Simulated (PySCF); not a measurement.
**C3H4F2 (SMILES C/C(F)=C/F) at MP2/6-311G(d,p)**

What is the vertical ionisation energy of C3H4F2 at MP2/6-311G**? 

Program for the calculation: PySCF 2.14.0.

### Step 1. The molecule

C3H4F2: 9 atoms, total charge 0, spin state singlet. As SMILES, `C/C(F)=C/F`. The shape is that of a PBE0-D4/def2-TZVP optimisation.

Bond lengths: C1–C2 1.478 Å, C2–F3 1.339 Å, C2–C4 1.324 Å, C4–F5 1.333 Å, C1–H6 1.093 Å, C1–H7 1.093 Å, C1–H8 1.090 Å, C4–H9 1.081 Å. Some angles: C1–C2–F3 114.4°, C1–C2–C4 126.0°, F3–C2–C4 119.7°, C2–C4–F5 122.3°, C2–C1–H6 110.5°, C2–C1–H7 110.5°, C2–C1–H8 110.6°, C2–C4–H9 123.1°, F5–C4–H9 114.6°, H6–C1–H7 107.8°.

### Step 2. The energy at MP2/6-311G(d,p)

File input.py:

```python
from pyscf import gto, mp

mol = gto.M(
    atom='''
C      1.447530    -1.017618     1.282746
C      0.224499     0.570697    -0.661404
F      1.840026     1.818106    -2.158256
C     -2.239136     0.832235    -1.007413
F     -3.194771     2.308300    -2.812290
H      2.656388    -2.440770     0.398165
H      2.631633     0.137761     2.520517
H      0.031558    -1.976276     2.430944
H     -3.635833    -0.123588     0.137383
''',
    basis='6-311g**',
    max_memory=1860,
    verbose=3,
    charge=0,
    unit='bohr',
)

calc0 = mol.RHF()
calc0.conv_tol = 1e-10
calc0.kernel()
if not calc0.converged:
    calc0 = calc0.newton().run(calc0.mo_coeff, calc0.mo_occ)

pt = mp.MP2(calc0, frozen=5).run()
e_tot = pt.e_tot
print('E = %.10f Eh' % e_tot)
```

Run with:

```sh
$ OMP_NUM_THREADS=1 python input.py
```

What it wrote:

```text
converged SCF energy = -314.852794650326
E(RMP2) = -315.681363560218  E_corr = -0.828568909892069
E(SCS-RMP2) = -315.662674886964  E_corr = -0.809880236638357
E = -315.6813635602 Eh
```

It took 4.8 s on 1 thread of Arm Neoverse V1, shared host; peak memory 0.36 GiB.

### Step 3. The doublet cation at the same level

File run.py:

```python
from pyscf import gto, scf, mp

molecule = gto.M(
    atom='''
C        0.766000      -0.538500       0.678800
C        0.118800       0.302000      -0.350000
F        0.973700       0.962100      -1.142100
C       -1.184900       0.440400      -0.533100
F       -1.690600       1.221500      -1.488200
H        1.405700      -1.291600       0.210700
H        1.392600       0.072900       1.333800
H        0.016700      -1.045800       1.286400
H       -1.924000      -0.065400       0.072700
''',
    basis='6-311g**',
    spin=1,
    max_memory=1860,
    verbose=4,
    charge=1,
)

mf = scf.UHF(molecule)
mf.conv_tol = 1e-10
mf.kernel()
if not mf.converged:
    mf = mf.newton().run(mf.mo_coeff, mf.mo_occ)

pt = mp.MP2(mf, frozen=5).run()
e_final = pt.e_tot
print('E = %.10f Eh' % e_final)
```

Run with:

```sh
$ OMP_NUM_THREADS=1 python run.py
```

What it wrote:

```text
PySCF version 2.14.0

[INPUT] num. atoms = 9
[INPUT] num. electrons = 39
[INPUT] charge = 1
[INPUT] spin (= nelec alpha-beta = 2S) = 1
[INPUT] symmetry False subgroup None
[INPUT] Mole.unit = angstrom
[INPUT] Symbol           X                Y                Z      unit          X                Y                Z       unit  Magmom
[INPUT]  1 C      0.766000000000  -0.538500000000   0.678800000000 AA    1.447530211417  -1.017617518078   1.282746093355 Bohr   0.0
[INPUT]  2 C      0.118800000000   0.302000000000  -0.350000000000 AA    0.224499463598   0.570697289619  -0.661404143598 Bohr   0.0
[INPUT]  3 F      0.973700000000   0.962100000000  -1.142100000000 AA    1.840026327489   1.818105504444  -2.158256206866 Bohr   0.0
[INPUT]  4 C     -1.184900000000   0.440400000000  -0.533100000000 AA   -2.239136484997   0.832235385258  -1.007412997006 Bohr   0.0
[INPUT]  5 F     -1.690600000000   1.221500000000  -1.488200000000 AA   -3.194770986190   2.308300461156  -2.812290418578 Bohr   0.0
[INPUT]  6 H      1.405700000000  -1.291600000000   0.210700000000 AA    2.656388013301  -2.440770262488   0.398165294446 Bohr   0.0
[INPUT]  7 H      1.392600000000   0.072900000000   1.333800000000 AA    2.631632601069   0.137761034481   2.520516704945 Bohr   0.0
[INPUT]  8 H      0.016700000000  -1.045800000000   1.286400000000 AA    0.031558426280  -1.976275581070   2.430943686640 Bohr   0.0
[INPUT]  9 H     -1.924000000000  -0.065400000000   0.072700000000 AA   -3.635833063663  -0.123588088547   0.137383089256 Bohr   0.0

nuclear repulsion = 173.563455389551
number of shells = 56
number of NR pGTOs = 187
number of NR cGTOs = 114
basis = 6-311g**
ecp = {}

******** <class 'pyscf.scf.uhf.UHF'> ********
method = UHF
initial guess = minao
damping factor = 0
level_shift factor = 0
DIIS = <class 'pyscf.scf.diis.CDIIS'>
diis_start_cycle = 1
diis_space = 8
diis_damp = 0
SCF conv_tol = 1e-10
SCF conv_tol_grad = None
SCF max_cycles = 50
direct_scf = True
direct_scf_tol = 1e-13
number electrons alpha = 20  beta = 19
Set gradient conv threshold to 1e-05
init E= -315.686350633971
[... the frontier-level lines of each cycle are left out ...]

cycle= 1 E= -314.319988531459  delta_E= 1.37  |g|= 0.646  |ddm|= 1.58
cycle= 2 E= -314.466678318421  delta_E= -0.147  |g|= 0.419  |ddm|= 0.636
cycle= 3 E= -314.527627449677  delta_E= -0.0609  |g|= 0.0795  |ddm|= 0.27
cycle= 4 E= -314.530525712318  delta_E= -0.0029  |g|= 0.0218  |ddm|= 0.0607
cycle= 5 E= -314.53103591675  delta_E= -0.00051  |g|= 0.00694  |ddm|= 0.0314
cycle= 6 E= -314.531134417576  delta_E= -9.85e-05  |g|= 0.00324  |ddm|= 0.0115
cycle= 7 E= -314.531154563257  delta_E= -2.01e-05  |g|= 0.00157  |ddm|= 0.00545
cycle= 8 E= -314.531160022136  delta_E= -5.46e-06  |g|= 0.00077  |ddm|= 0.00338
cycle= 9 E= -314.531161297398  delta_E= -1.28e-06  |g|= 0.000388  |ddm|= 0.00168
cycle= 10 E= -314.531161559262  delta_E= -2.62e-07  |g|= 0.000177  |ddm|= 0.000769
cycle= 11 E= -314.531161629209  delta_E= -6.99e-08  |g|= 6.91e-05  |ddm|= 0.000411
cycle= 12 E= -314.531161640019  delta_E= -1.08e-08  |g|= 2.49e-05  |ddm|= 0.000174
cycle= 13 E= -314.531161641284  delta_E= -1.26e-09  |g|= 1.23e-05  |ddm|= 5.68e-05
cycle= 14 E= -314.531161641496  delta_E= -2.12e-10  |g|= 6.15e-06  |ddm|= 2.02e-05
cycle= 15 E= -314.531161641556  delta_E= -5.98e-11  |g|= 2.66e-06  |ddm|= 1.09e-05
Extra cycle  E= -314.531161641566  delta_E= -1e-11  |g|= 1.76e-06  |ddm|= 2.57e-06
converged SCF energy = -314.531161641566  <S^2> = 0.75581457  2S+1 = 2.0058061

******** <class 'pyscf.mp.ump2.UMP2'> ********
nocc = (np.int64(15), np.int64(14)), nmo = (109, 109)
frozen orbitals 5
E(UMP2) = -315.326332772399  E_corr = -0.795171130832805
E(SCS-UMP2) = -315.30638586945  E_corr = -0.77522422788416
E_corr(same-spin) = -0.206516687440623
E_corr(oppo-spin) = -0.588654443392182
E = -315.3263327724 Eh
```

It took 8.4 s on 1 thread of Arm Neoverse V1, shared host; peak memory 0.38 GiB.

### Step 4. What came out

At MP2/6-311G**, 5 core orbitals frozen:

| quantity | value |
| --- | --- |
| singlet C3H4F2: total energy | -315.68136 Eh |
| singlet C3H4F2: dipole moment (Hartree–Fock density) | 3.24 D |
| singlet C3H4F2: HOMO energy (Hartree–Fock orbitals) | -10.04 eV |
| singlet C3H4F2: LUMO energy (Hartree–Fock orbitals) | 4.01 eV |
| singlet C3H4F2: HOMO–LUMO gap (Hartree–Fock orbitals) | 14.05 eV |
| singlet C3H4F2: correlation energy (5 core orbitals frozen) | -828.6 mEh |
| doublet cation: total energy | -315.32633 Eh |
| doublet cation: HOMO energy (Hartree–Fock orbitals) (highest over α and β) | -19.24 eV |
| doublet cation: LUMO energy (Hartree–Fock orbitals) (lowest over α and β) | -7.52 eV |
| doublet cation: correlation energy (5 core orbitals frozen) | -795.2 mEh |
| doublet cation: ⟨S²⟩ of the reference determinant | 0.756 |
| vertical ionisation energy (to the doublet cation) | 9.661 eV |

**Reading.** The vertical ionisation energy comes to 9.66 eV (932 kJ/mol). Mulliken charges (singlet C3H4F2) of the mean-field density run from -0.31 on F3 to +0.18 on C2; they depend strongly on the basis.
